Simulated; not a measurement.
A run for the program: U-CCSD(T)/cc-pVDZ on CH2O (SMILES C=O), a point of a bond scan (R = 1.199 Å).

Input:
```yaml
crystal:
  periodic: [false, false, false]
  atoms:
    - {symbol: C, position_ang: [-0.51670530, 0.09829819, 0.00047900]}
    - {symbol: O, position_ang: [0.66102864, -0.12575431, -0.00061280]}
    - {symbol: H, position_ang: [-1.26944100, -0.71409007, 0.00072611]}
    - {symbol: H, position_ang: [-0.91855633, 1.13033542, 0.00130223]}
basis:
  gaussian:
    orbitals: cc-pVDZ
correlation: {method: ccsd_t, electrons: outside_noble_gas}
scf: {omitted_lower_state_checks: [cluster_reference]}
magnetization: {spin_polarized: true, initial_magnetization: 0}
```

The head of its log:

```
WARN dft: RAYON_NUM_THREADS=2 ignored (pool sized by the plan → 2); use --threads N
Functional definition: HF
these checks for a lower state are left out or cut short: cluster_reference
integrals: 0.01 GiB planned
344 factors; integrals over basis functions are off by at most 9.4e-4 eV
mean field: 0.06 GiB planned
mean field evaluation 1: about -3096.8122 eV, gradient 2.1e1 eV
mean field evaluation 2: about -3096.8141 eV, gradient 2.1e1 eV
mean field evaluation 4: about -3098.7136 eV, gradient 1.5e0 eV
mean field evaluation 8: about -3098.7411 eV, gradient 7.4e-4 eV
mean field evaluation 16: about -3098.7385 eV, gradient 1.5e-1 eV
mean field -3098.74111439 eV, -113.8766355515 hartree, gradient 6.7e-7 eV, S^2 0.000000; 2 other end points of the search recorded, 0 dependent functions left out
2 core orbitals not correlated
reference -3098.74111439 eV, -113.8766355515 hartree; 6, 6 occupied and 30, 30 virtual orbitals, 344 factors
```

Problem. Predict the final total energy.

Solution. -114.2183 hartree (reference determinant -113.8766, T1 diagnostic 0.016).
